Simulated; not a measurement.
How the cohesive energy of cubic ReO3 moves with the method

No measured value is used here.

```json
[
 {"level (code)": "LDA", "value (eV/atom)": "[?]", "cell (Å³/atom)": "12.91"},
 {"level (code)": "PBE", "value (eV/atom)": "[?]", "cell (Å³/atom)": "13.45"},
 {"level (code)": "rVV10", "value (eV/atom)": "6.09", "cell (Å³/atom)": "13.65"},
 {"level (code)": "r²SCAN-D4", "value (eV/atom)": "5.86", "cell (Å³/atom)": "13.09"},
 {"level (code)": "HSE06", "value (eV/atom)": "5.29", "cell (Å³/atom)": "12.95"},
 {"level (code)": "Hartree–Fock", "value (eV/atom)": "1.71", "cell (Å³/atom)": "12.53"}
]
```

Question: Complete the blanks.

Answer: 
- LDA, value (eV/atom): 7.27
- PBE, value (eV/atom): 5.97

Free atoms are spin-polarised, in the lowest state found; at levels without +SOC their spin–orbit coupling is left out.  Density-functional levels without +SOC have no spin–orbit coupling, which shifts binding energies of heavy elements. HSE06, Hartree–Fock: the run has no spin polarisation, so it can have missed a magnetic state. HSE06, Hartree–Fock: the free atom's electronic state is in doubt. Each level is taken at its own relaxed cell. Cutoffs and k meshes differ between the levels. The program's density-functional and Hartree–Fock values are scalar-relativistic unless marked +SOC, with PAW data made under PBE.
